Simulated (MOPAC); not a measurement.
# MNDOD run of C5H10O (pentanal)

What is the vertical ionisation energy of C5H10O (pentanal) at MNDOD? 

Program for the calculation: MOPAC 23.2.5.

10 further runs of the same task are left out: 10 set aside as unsound or not needed.

### Step 1. Starting point

C5H10O: 16 atoms, total charge 0, spin state singlet. SMILES: `CCCCC=O`. The shape was relaxed beforehand at MNDOD. This is one conformer, not always the lowest.

Bond lengths: C1–C2 1.530 Å, C2–C3 1.541 Å, C3–C4 1.540 Å, C4–C5 1.526 Å, C5–O6 1.221 Å, C1–H7 1.109 Å, C1–H8 1.110 Å, C1–H9 1.109 Å, C2–H10 1.114 Å, C2–H11 1.116 Å, C3–H12 1.115 Å, C3–H13 1.115 Å, C4–H14 1.115 Å, C4–H15 1.113 Å, C5–H16 1.111 Å. Some angles: C1–C2–C3 116.9°, C2–C3–C4 118.0°, C3–C4–C5 115.3°, C4–C5–O6 124.7°, C1–C2–H10 108.8°, C1–C2–H11 108.0°, C3–C2–H10 109.9°, C3–C2–H11 107.2°, C2–C1–H7 111.9°, C2–C1–H8 110.0°.

### Step 2. The harmonic vibrations at MNDOD

job.mop reads:

```
thermo(298,398,100) force mndod aux(precision=6) t=10m threads=1


C -1.226116 1 -0.471675 1 1.655143 1
C 0.133572 1 0.126324 1 1.286512 1
C 0.849518 1 -0.474523 1 0.061946 1
C 0.251951 1 -0.203737 1 -1.331022 1
C 0.242260 1 1.259596 1 -1.764519 1
O 1.194609 1 1.844512 1 -2.256303 1
H -1.171061 1 -1.570374 1 1.793282 1
H -1.587469 1 -0.033680 1 2.608610 1
H -1.996271 1 -0.264301 1 0.885266 1
H 0.018651 1 1.226724 1 1.155987 1
H 0.815004 1 -0.000570 1 2.161344 1
H 0.913404 1 -1.580763 1 0.187804 1
H 1.903897 1 -0.111411 1 0.073853 1
H 0.828486 1 -0.802570 1 -2.074346 1
H -0.792009 1 -0.586259 1 -1.384098 1
H -0.730568 1 1.775235 1 -1.615691 1
```

The run is started by

```console
$ mopac job.mop
```

job.out, shortened:

```text
MOPAC v23.2.5
MNDOD CALCULATION RESULTS
[...]
           Empirical Formula: C5 H10 O  =    16 atoms
      MOLECULAR POINT GROUP   :   C1
[...]
 DIPOLE           X         Y         Z       TOTAL
 POINT-CHG.    -1.799    -0.111    -0.679     1.926
 HYBRID        -0.439     0.004    -0.087     0.447
 SUM           -2.237    -0.107    -0.766     2.367
          GRADIENT NORM =   0.02423
[...]
          ZERO POINT ENERGY      93.636 KCAL/MOL
[...]
 FREQUENCY            40.30         C  1 -- C  2         +14.0% (999.0%)      0.0%
[...]
 FREQUENCY            55.93         C  1 -- C  2         +18.3% (919.1%)      0.0%
[...]
 FREQUENCY          3279.55         C  3 -- H 13         +43.1% ( 64.9%)     97.5%
[...]
 FREQUENCY          3283.53         C  2 -- H 10         +48.4% ( 68.9%)     98.3%
[...]
 FREQUENCY          3290.79         C  4 -- H 15         +59.1% ( 76.0%)     98.2%
[...]
 FREQUENCY          3344.28         C  1 -- H  9         +34.7% ( 57.1%)     96.5%
[...]
   TEMP. (K)   PARTITION FUNCTION   H.O.F.    ENTHALPY  HEAT CAPACITY ENTROPY
                                   KCAL/MOL   CAL/MOLE    CAL/K/MOL  CAL/K/MOL
 298.00  VIB.     0.2018D+03                  2915.4527    18.3985    20.3304
         ROT.     0.1961D+06                   888.3052     2.9809    27.1984
         INT.     0.3957D+08                  3803.7579    21.3794    47.5288
         TRA.     0.7729D+27                  1480.5087     4.9681    39.2708
         TOT.                      -56.334    5284.2666    26.3475    86.7996
 298.00  VIB.     0.2018D+03                  2915.4527    18.3985    20.3304
         ROT.     0.1961D+06                   888.3052     2.9809    27.1984
[...]
           FORCE CONSTANT IN CARTESIAN COORDINATES (Millidynes/A)
    ATOM   CHEMICAL       X               Y               Z
   NUMBER   SYMBOL  FORCE CONSTANT  FORCE CONSTANT  FORCE CONSTANT
      1       C        9.033677        9.080632        9.065866
      2       C        9.260095        8.831223        9.064595
      3       C        8.980664        9.174013        8.773551
      4       C        9.277189        8.617350        8.943774
      5       C       19.931382        4.733380        7.946055
      6       O       17.910194        0.629566        1.741417
      7       H        1.543110        2.253343        3.752231
      8       H        1.433324        5.344773        0.754493
      9       H        1.549767        1.435830        4.565645
     10       H        1.378829        2.306233        3.850235
[...]
 * JOB ENDED NORMALLY *
[...]
```

It took 0.4 s on 1 thread of Arm Neoverse N1, shared host.

### Step 3. The doublet cation: the energy at MNDOD

c5h10o.mop reads:

```
MNDOD DISP CHARGE=1 1SCF UHF AUX(PRECISION=9) THREADS=1
C5H10O energy

C     -1.226116 +1    -0.471675 +1     1.655143 +1
C      0.133572 +1     0.126324 +1     1.286512 +1
C      0.849518 +1    -0.474523 +1     0.061946 +1
C      0.251951 +1    -0.203737 +1    -1.331022 +1
C      0.242260 +1     1.259596 +1    -1.764519 +1
O      1.194609 +1     1.844512 +1    -2.256303 +1
H     -1.171061 +1    -1.570374 +1     1.793282 +1
H     -1.587469 +1    -0.033680 +1     2.608610 +1
H     -1.996271 +1    -0.264301 +1     0.885266 +1
H      0.018651 +1     1.226724 +1     1.155987 +1
H      0.815004 +1    -0.000570 +1     2.161344 +1
H      0.913404 +1    -1.580763 +1     0.187804 +1
H      1.903897 +1    -0.111411 +1     0.073853 +1
H      0.828486 +1    -0.802570 +1    -2.074346 +1
H     -0.792009 +1    -0.586259 +1    -1.384098 +1
H     -0.730568 +1     1.775235 +1    -1.615691 +1
```

The run is started by

```console
$ mopac c5h10o.mop
```

c5h10o.out, shortened:

```text
MOPAC v23.2.5
MNDOD CALCULATION RESULTS
[...]
           Empirical Formula: C5 H10 O  =    16 atoms
      MOLECULAR POINT GROUP   :   C1
[...]
     SCF FIELD WAS ACHIEVED
[...]
                              SUM =        176.37815 KCAL/MOL = FINAL HEAT OF FORMATION
          TOTAL ENERGY            =      -1094.01349 EV
          ELECTRONIC ENERGY       =      -4216.44740 EV
          CORE-CORE REPULSION     =       3122.43391 EV
          COSMO AREA              =        139.10 SQUARE ANGSTROMS
          COSMO VOLUME            =        130.63 CUBIC ANGSTROMS
          IONIZATION POTENTIAL    =         16.351780 EV
          ALPHA SOMO LUMO (EV)    =        -16.354 -7.264
          BETA  SOMO LUMO (EV)    =        -16.352 -9.322
          NO. OF ALPHA ELECTRONS  =         18
          NO. OF BETA  ELECTRONS  =         17
          MOLECULAR WEIGHT        =         86.1334         POINT GROUP:  C1
[...]
              NET ATOMIC CHARGES AND DIPOLE CONTRIBUTIONS
  ATOM NO.   TYPE          CHARGE      No. of ELECS.   s-Pop       p-Pop
    1          C           0.017273        3.9827     1.22089     2.76184
    2          C          -0.038084        4.0381     1.22182     2.81626
    3          C          -0.024381        4.0244     1.22495     2.79943
    4          C          -0.013937        4.0139     1.23487     2.77906
    5          C           0.277898        3.7221     1.29951     2.42259
    6          O           0.177816        5.8222     1.88672     3.93547
    7          H           0.020754        0.9792     0.97925
    8          H           0.031362        0.9686     0.96864
    9          H          -0.013230        1.0132     1.01323
   10          H          -0.006189        1.0062     1.00619
   11          H           0.052600        0.9474     0.94740
   12          H           0.076379        0.9236     0.92362
[...]
 DIPOLE           X         Y         Z       TOTAL
 POINT-CHG.    -0.187     2.115    -4.593     5.060
 HYBRID        -0.182     0.223    -0.258     0.387
 SUM           -0.369     2.338    -4.851     5.398
[...]
                    (S**2)  =    0.765693
[...]
 * JOB ENDED NORMALLY *
[...]
```

Wall time 0.04 s (1 thread of Arm Neoverse N1, shared host).

### Step 4. Results

At MNDOD:

```
                                          quantity           value
                   run 2, MNDOD: heat of formation  -56.3 kcal/mol
          run 2, MNDOD: lowest harmonic wavenumber         40 cm⁻¹
         run 2, MNDOD: highest harmonic wavenumber       3344 cm⁻¹
                   run 2, MNDOD: zero-point energy    391.8 kJ/mol
                      doublet cation: total energy    -40.20425 Eh
        doublet cation: HOMO energy (over α and β)       -16.35 eV
        doublet cation: LUMO energy (over α and β)        -9.32 eV
                 doublet cation: heat of formation  176.4 kcal/mol
                              doublet cation: ⟨S²⟩           0.766
vertical ionisation energy (to the doublet cation)       10.091 eV
```

Removing an electron at fixed nuclei costs 10.09 eV (233 kcal/mol). All 42 modes (run 2, MNDOD) are real, so the shape is a minimum at this level.
